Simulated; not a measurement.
Reaction: C2H2O (SMILES C=C=O) → C2HO (SMILES [CH]=C=O, doublet) + H (doublet) (the C-H bond breaks)
Each species at its own B3LYP-D3(BJ)/def2-TZVP minimum.

Wanted: bond dissociation energy (enthalpy at 298 K, B3LYP-D3(BJ) rigid-rotor harmonic-oscillator terms), in kcal/mol. UHF or UKS for unpaired electrons; spin-orbit terms are left out. CBS(X,Y): correlation extrapolated as X^-3, Hartree-Fock from the larger set. A bracket is a step between two methods taken in the basis named. Functionals run without relativity, which enters their misses. '+ core + X2C': CCSD(T) terms for core correlation (cc-pwCVTZ) and scalar relativity (cc-pVTZ-DK). For partners of very few electrons the exact lower level stands in for a higher one. The UHF reference of C2HO ([CH]=C=O, doublet) is spin-contaminated (<S^2> up to 0.07 over the pure value in the sets run).

From measured enthalpies of formation at 298 K: 106.2 kcal/mol (Active Thermochemical Tables 1.112 (ions: stationary electron), as tabulated in the package chemicals). The calculations leave out spin-orbit terms.

### Question
What does PBE/def2-TZVPD give here, and how do the other levels compare?

### Answer
PBE gives 101.3 kcal/mol, 4.9 kcal/mol below it. Errors of the others: r2SCAN/def2-TZVPD -5.5; B3LYP/def2-TZVPD -3.0; PBE0/def2-TZVPD -3.5; wB97M-V/def2-TZVPD -0.3; CCSD(T)/CBS(cc-pVTZ,cc-pVQZ) + core + X2C 0.6; CCSD(T)/CBS(cc-pVTZ,cc-pVQZ) + [CCSDT(Q) - CCSD(T)]/cc-pVDZ + core + X2C 0.0 kcal/mol. Nearer than PBE: B3LYP/def2-TZVPD, PBE0/def2-TZVPD, wB97M-V/def2-TZVPD, CCSD(T)/CBS(cc-pVTZ,cc-pVQZ) + core + X2C, CCSD(T)/CBS(cc-pVTZ,cc-pVQZ) + [CCSDT(Q) - CCSD(T)]/cc-pVDZ + core + X2C.
